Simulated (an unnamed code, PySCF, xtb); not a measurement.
Donors bound to In(F)3. All species are isolated molecules in the gas phase. One relaxed conformer stands for each flexible species; it need not be the lowest. Strings in code marks are SMILES.

Quantity: electronic binding energy of the ligand (relaxed singlet parts, no counterpoise or zero-point term), in eV.

Level 1: PBE-D3(BJ)/def2-TZVP // PBE0-D4/def2-SVP (PySCF)
Level 2: PBE0-D4/def2-TZVP // PBE0-D4/def2-SVP (PySCF)
Level 3: frozen-core MP2/def2-TZVPP // PBE0-D4/def2-SVP (unnamed code)
Level 4: GFN2-xTB (xtb)

| species | level 1 | level 2 | level 3 | level 4 |
|---|---|---|---|---|
| H2O: [In(F)3(H2O)] | 1.00 | 1.07 | 1.08 | 1.24 |
| O(CH3)2: [In(F)3(O(CH3)2)] | 1.07 | 1.17 | 1.30 | 1.27 |
| CH3OH: [In(F)3(CH3OH)] | 1.08 | 1.15 | 1.22 | 1.25 |
| CH3CN: [In(F)3(CH3CN)] | 1.01 | 1.13 | 1.19 | 1.29 |
| NH3: [In(F)3(NH3)] | 1.45 | 1.56 | 1.59 | 1.51 |
